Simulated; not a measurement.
## Rhombohedral A7 As: elastic constant C12 by level of theory

No measured elastic constant is used here; the r²SCAN row is at the measured cell.

```csv
level (code),value (GPa),cell (Å³/atom)
LDA,…,20.38
PBE,43.1,22.79
PBE-D3(BJ),45.4,20.90
r²SCAN,53.4,21.52
```

Q: Complete the blanks.

A: 
- LDA, value (GPa): 50.6

LDA: LDA has no dispersion term either, though it tends to give short spacings of layers, chains or molecules. PBE: the cell comes from a level without a dispersion term, which matters for the spacing of layers, chains or molecules. PBE-D3(BJ): the dispersion coefficients are held fixed in the derivatives. Values are at the level's own relaxed cell; r²SCAN at the measured cell. Cutoffs differ between the levels. The program's density-functional and Hartree–Fock values are scalar-relativistic unless marked +SOC, with PAW data made under PBE.
